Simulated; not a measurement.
Born–Oppenheimer molecular dynamics of C₂H₇B (10 atoms, charge 0, multiplicity 1). It starts from a relaxed structure.

The calculation used RKS PBE-D4/def2-SVP.

```json
{
 "ensemble": "NVT, Nosé–Hoover chain",
 "time step": "0.25 fs",
 "steps asked": "166",
 "set temperature": "300 K",
 "thermostat": "time constant 100 fs, chain length 3 (defaults)",
 "seed": "737925"
}
```

First frame:

```xyz
10
Properties=species:S:1:pos:R:3
B 0.000 -0.086 -0.076
H -0.003 -0.277 1.135
C 1.383 0.092 -0.789
H 1.791 -0.946 -0.873
H 1.343 0.503 -1.818
H 2.134 0.641 -0.186
C -1.381 -0.037 -0.814
H -2.124 -0.761 -0.421
H -1.805 0.966 -0.559
H -1.338 -0.096 -1.920
```

(1) What does the run give?

(2) What happens to the structure?

(3) How do temperature and energy run in time?

## Answers

(1) All steps were run.

```json
{
  "steps done": "166",
  "time covered": "41.5 fs",
  "mean temperature over the second half": "130 K",
  "spread of the potential energy over the second half": "3.1 meV per atom",
  "mean potential energy of the second half above the start": "18.2 meV per atom"
}
```

The conserved energy stayed within 0.056 meV per atom of its start (net change 0.029 meV per atom), so the integration is sound. The mean temperature of the second half is 57 % below the set value. A run of 0.042 ps of so small a system gives no equilibrium averages.

(2) The same pairs are bonded in the first frame and the last. Pairs count as bonded within 1.25 times the sum of covalent radii (0.12 Å more for H–H). The details hang on the random start.

(3) 
```
time (fs)  T (K)  potential energy less start (eV)  conserved less start (meV/atom)
      0.0    300                             0.000                             0.00
      3.2    172                             0.133                             0.05
      6.5    204                             0.099                             0.01
      9.8    158                             0.147                             0.03
     13.0    156                             0.150                             0.04
     16.2    149                             0.158                             0.02
     19.5     74                             0.236                             0.05
     22.8    152                             0.156                             0.01
     26.0     92                             0.219                             0.04
     29.2    128                             0.183                             0.02
     32.5    110                             0.203                             0.03
     35.8    124                             0.190                             0.04
     39.0    181                             0.133                             0.02
```

Run time: 2.4 min on 2 threads of Arm Neoverse V1, with other jobs on the host, peak memory 0.13 GiB.
